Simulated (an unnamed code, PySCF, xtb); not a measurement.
Constitutional and geometric isomers with formula C5H8. All species are isolated molecules in the gas phase. One relaxed conformer stands for each flexible species; it need not be the lowest. Strings in code marks are SMILES.

Quantity: electronic energy of isomers of C5H8 relative to `C=C/C=C/C` (C–C–C–C torsion 180°), in kcal/mol.

Level 1: BLYP/cc-pVTZ // B3LYP-D3(BJ)/def2-TZVP (unnamed code)
Level 2: PBE-D3(BJ)/def2-TZVP // B3LYP-D3(BJ)/def2-TZVP (PySCF)
Level 3: r2SCAN0/cc-pVTZ // B3LYP-D3(BJ)/def2-TZVP (unnamed code)
Level 4: GFN2-xTB (xtb)

```json
[
 {"species": "`C#CC(C)C`", "level 1": "19.9", "level 2": "19.3", "level 3": "17.8", "level 4": "7.37"},
 {"species": "`C=CCC=C` (C–C–C–C torsion 117°, C–C–C–C torsion 117°)", "level 1": "…", "level 2": "8.76", "level 3": "8.29", "level 4": "7.75"},
 {"species": "`C=C/C=C\\C` (C–C–C–C torsion 180°)", "level 1": "1.55", "level 2": "1.21", "level 3": "1.41", "level 4": "1.62"},
 {"species": "`C[C@]12C[C@H]1C2`", "level 1": "35.1", "level 2": "23.2", "level 3": "…", "level 4": "…"},
 {"species": "`C#CCCC`", "level 1": "…", "level 2": "19.7", "level 3": "18.2", "level 4": "…"}
]
```

Q: Some entries are withheld; supply them.

A: 
- `C=CCC=C` (C–C–C–C torsion 117°, C–C–C–C torsion 117°), level 1: 8.87
- `C[C@]12C[C@H]1C2`, level 3: 21.5
- `C[C@]12C[C@H]1C2`, level 4: 10.6
- `C#CCCC`, level 1: 19.8
- `C#CCCC`, level 4: 8.13
